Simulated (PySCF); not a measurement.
# doublet BClO+: levels of theory compared

We compute a comparison of 6 runs (U-wB97M-V/def2-TZVPP, UBHLYP/def2-TZVPP, UCAM-B3LYP/def2-TZVPP, UM06-L/def2-TZVPP, UTPSS/def2-TZVPP, UCCSD(T)/def2-TZVPP) of doublet BClO+. The job is set up through a Python script.

The results are computed with PySCF 2.14.0.

1 further run of the same task is left out (set aside as unsound or not needed). Runs told in other sessions of the task aren't counted.

## 1. The system as given

BClO+: 3 atoms, total charge +1, spin state doublet. SMILES of the parent species: `O=BCl`. Geometry: relaxed at GFN2-xTB. That shape belongs to the parent species and isn't relaxed for this state.

Bond lengths: O1–B2 1.193 Å, B2–Cl3 1.639 Å. Angles: O1–B2–Cl3 179.9°.

## 2. The energy at U-wB97M-V/def2-TZVPP (run 1)

The input, input.py:

```python
from pyscf import gto, dft

system = gto.M(
    atom='''
O      1.019560     0.606200     0.626990
B      0.113080     0.066620     0.069470
Cl    -1.132640    -0.672810    -0.696460
''',
    verbose=3,
    basis='def2-tzvpp',
    spin=1,
    charge=1,
    max_memory=1860,
)

mf = dft.UKS(system)
mf.xc = 'wb97m-v'
mf.nlcgrids.level = 1
mf.conv_tol = 1e-10
mf.grids.level = 5
mf.kernel()
if not mf.converged:
    mf = mf.newton().run(mf.mo_coeff, mf.mo_occ)

e_tot = mf.e_tot
print('Final energy', e_tot)
```

Run with:

```bash
$ OMP_NUM_THREADS=1 python input.py
```

What it wrote:

```text
WARN: HOMO -0.449297398228257 >= LUMO -0.449297398228263

converged SCF energy = -559.894772287737  <S^2> = 0.76656402  2S+1 = 2.016496
Final energy -559.8947722877372
```

Run time: 76 s. Hardware: 1 thread of Arm Neoverse V2, shared host; peak memory 0.58 GiB.

## 3. A single-point energy at UBHLYP/def2-TZVPP (run 2)

The input, geometry.xyz:

```xyz
3
BClO
O      1.019560     0.606200     0.626990
B      0.113080     0.066620     0.069470
Cl    -1.132640    -0.672810    -0.696460
```

The input, job.py:

```python
from pyscf import gto, dft

mol = gto.Mole()
mol.atom = 'geometry.xyz'
mol.basis = 'def2-tzvpp'
mol.max_memory = 1860
mol.spin = 1
mol.charge = 1
mol.verbose = 3
mol.build()

calc0 = dft.UKS(mol)
calc0.xc = 'bhandhlyp'
calc0.conv_tol = 1e-10
calc0.grids.level = 5
calc0.kernel()
if not calc0.converged:
    calc0 = calc0.newton().run(calc0.mo_coeff, calc0.mo_occ)

etot = calc0.e_tot
print('E = %.10f Eh' % etot)
```

Run with:

```bash
$ OMP_NUM_THREADS=1 python job.py
```

What it wrote:

```text
WARN: HOMO -0.433610956528564 >= LUMO -0.433610956528565

converged SCF energy = -559.901893903197  <S^2> = 0.77076914  2S+1 = 2.0206624
E = -559.9018939032 Eh
```

It took 25 s on 1 thread of Arm Neoverse V2, shared host; peak memory 0.53 GiB.

Runs 3 to 5 aren't shown in full; the table further down has their settings and results.

## 4. A single-point energy at UCCSD(T)/def2-TZVPP (run 6)

The input, job.py:

```python
from pyscf import gto, scf, cc

mol = gto.M(
    atom=[
    ('O', (1.019560, 0.606200, 0.626990)),
    ('B', (0.113080, 0.066620, 0.069470)),
    ('Cl', (-1.132640, -0.672810, -0.696460)),
],
    basis='def2-tzvpp',
    verbose=3,
    charge=1,
    spin=1,
    max_memory=1860,
)

mf = scf.UHF(mol)
mf.conv_tol = 1e-10
mf.kernel()
if not mf.converged:
    mf = mf.newton().run(mf.mo_coeff, mf.mo_occ)

mycc = cc.CCSD(mf, frozen=7)
mycc.kernel()
e_t = mycc.ccsd_t()
e_tot = mycc.e_tot + e_t
print('E(%s) = %.9f' % ('CCSD(T)', e_tot))
```

Run with:

```bash
$ OMP_NUM_THREADS=1 python job.py
```

What it wrote:

```text
converged SCF energy = -558.771139879585  <S^2> = 0.76246297  2S+1 = 2.0124244
E(UCCSD) = -559.2357186710558  E_corr = -0.4645787914707633
UCCSD(T) correction = -0.0209061999493973
E(CCSD(T)) = -559.256624871
```

Run time: 2.7 min. Hardware: 1 thread of Arm Neoverse V2, shared host; peak memory 4 GiB.

## 5. The series

```
run                  level  nlc grid  integration grid  energy (Eh)  HOMO energy (eV)  LUMO energy (eV)   ⟨S²⟩  wall time
  1   U-wB97M-V/def2-TZVPP         1                 5  -559.894772            -20.31            -13.02  0.767       76 s
  2      UBHLYP/def2-TZVPP         –                 5  -559.901894            -19.33            -13.68  0.771       25 s
  3  UCAM-B3LYP/def2-TZVPP         –                 5  -559.915448            -19.50            -14.07  0.771       32 s
  4      UM06-L/def2-TZVPP         –                 5  -559.935718            -16.74            -16.01  0.761    2.3 min
  5       UTPSS/def2-TZVPP         –                 5  -559.986455            -16.68            -16.11  0.759       48 s
  6    UCCSD(T)/def2-TZVPP         –                 –  -559.256625            -21.18             -9.38  0.762    2.7 min
```

## 6. What came out

| quantity | value |
| --- | --- |
| run 6: total energy | -559.25662 Eh |
| run 6: HOMO energy (Hartree–Fock orbitals) (highest over α and β) | -21.18 eV |
| run 6: LUMO energy (Hartree–Fock orbitals) (lowest over α and β) | -9.38 eV |
| run 6: correlation energy (7 core orbitals frozen) | -485.5 mEh |
| run 6: (T) correction | -20.91 mEh |
| run 6: ⟨S²⟩ of the reference determinant | 0.762 |
| run 6: T1 diagnostic | 0.043 |

In words: Totals of different functionals can't be ranked against each other. All runs together took 8 min, the longest 2.7 min.
